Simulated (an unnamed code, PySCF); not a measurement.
This unnamed-code input computes a CCSD(T)/cc-pVDZ energy:

Unnamed-code input:
```yaml
crystal:
  periodic: [false, false, false]
  atoms:
    - {symbol: C, position_ang: [-1.13583782, -0.06819410, 0.13933741]}
    - {symbol: C, position_ang: [0.18743589, 0.02668367, -0.49722896]}
    - {symbol: C, position_ang: [1.40526575, 0.07811656, 0.01980987]}
    - {symbol: H, position_ang: [-1.65962688, -0.97673083, -0.16819266]}
    - {symbol: H, position_ang: [-1.75888267, 0.79420336, -0.11057147]}
    - {symbol: H, position_ang: [-1.02518812, -0.09763495, 1.23477511]}
    - {symbol: H, position_ang: [1.70251468, 0.06052563, 1.07247911]}
basis:
  gaussian:
    orbitals: cc-pVDZ
magnetization: {spin_polarized: true, initial_magnetization: 2}
correlation: {method: ccsd_t, electrons: outside_noble_gas}
```

**Question.** Write the same calculation for PySCF and say what it gives.

**Answer.** 
```python
from pyscf import gto, scf, mp, cc as ccmod

mol = gto.M(
    atom='''
    C    -1.13583782   -0.06819410    0.13933741
    C     0.18743589    0.02668367   -0.49722896
    C     1.40526575    0.07811656    0.01980987
    H    -1.65962688   -0.97673083   -0.16819266
    H    -1.75888267    0.79420336   -0.11057147
    H    -1.02518812   -0.09763495    1.23477511
    H     1.70251468    0.06052563    1.07247911
    ''',
    basis='cc-pvdz',
    charge=0,
    spin=2,
    verbose=4,
)

mf = scf.UHF(mol)
mf.conv_tol = 1e-10
mf.max_cycle = 100
mf.kernel()
mo, _, stable, _ = mf.stability(return_status=True)
if not stable:
    mf.kernel(mf.make_rdm1(mo, mf.mo_occ))
mp2 = mp.MP2(mf, frozen=3).run()
cc = ccmod.CCSD(mf, frozen=3)
cc.max_cycle = 100
cc.kernel()
et = cc.ccsd_t()
print(f'E(CCSD(T)) = {cc.e_tot + et:.9f}')
```
It gives -116.18493 Eh, and the unnamed code -116.18493 Eh, a difference of 0.00 mEh, from the treatment of integrals.
